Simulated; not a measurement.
Two structures, one formula

The two ends of one reaction step of C2H5FOS, singlet (PBE0-D4/def2-TZVP).

A:

```
10
angstrom
H 0.1085 0.7908 1.5157
C 0.8650 -0.6824 0.3367
C -0.0918 -0.3518 -0.5460
S -1.2587 -1.5275 -1.1080
O -0.2405 0.8548 -1.1149
H 0.1923 1.5199 -0.5608
F 0.0204 1.7189 1.6442
H 0.8791 -1.6669 0.7810
H 1.7188 -0.0329 0.4943
H -2.1932 -0.6227 -1.4419
```

B:

```
10
angstrom
H 0.6414 0.0710 1.4391
C 0.7173 -0.6023 0.5851
C -0.3567 -0.2719 -0.4038
S -0.9997 -1.6705 -1.2631
O -0.7459 0.8528 -0.6248
H -0.1100 2.0411 0.3318
F 0.3194 2.5946 0.9667
H 0.6779 -1.6433 0.9039
H 1.6833 -0.4209 0.1047
H -1.8271 -0.9504 -2.0393
```

Program: an electronic-structure code. Basis: def2-TZVPP. Cores are frozen in the correlated methods. B3LYP uses VWN-RPA correlation.

Problem. Which structure is lower at CCSD(T), and by how much? (An estimate is asked for; the value comes from the calculation.)

Solution. By the calculation: B, by 23.95 kcal/mol (electronic energy, against the other). By their contacts, A is a complex of C₂H₄OS (C=C(O)S) + HF and B is a complex of C₂H₄OS ([CH3][C]([O])[SH]) + HF.

All methods give the same order:

| method | E(B) − E(A) (kcal/mol) |
| --- | --- |
| SPW92 | -21.63 |
| PBE-D4 | -24.19 |
| BLYP-D4 | -25.11 |
| r2SCAN-D4 | -24.54 |
| B97M-V | -24.74 |
| PBE0-D4 | -23.76 |
| B3LYP-D4 | -24.65 |
| r2SCAN0-D4 | -23.91 |
| BHLYP-D4 | -24.56 |
| CAM-B3LYP-D4 | -24.48 |
| wB97X-V | -24.88 |
| wB97M-V | -23.24 |
| B2PLYP | -25.11 |
| PBE-QIDH | -24.15 |
| RPA on PBE | -24.78 |
| HF | -26.67 |
| MP2 | -23.86 |
| CCSD | -23.99 |
| CCSD(T) | -23.95 |

T1 diagnostic: at most 0.015.

Labels in which every atom is bracketed show which atoms are joined, not bond orders.

For scale, one of the runs: CCSD(T)/def2-TZVPP, 236 basis functions, launched by `dft run in.yaml --threads 4 --pin off --events-out ev --progress --plain --max-ram 9574MiB`. The run took 85 s on 4 CPU threads of a Oxide Virtual Turin-like (shared host), with 4.6 GiB of host memory at its peak.
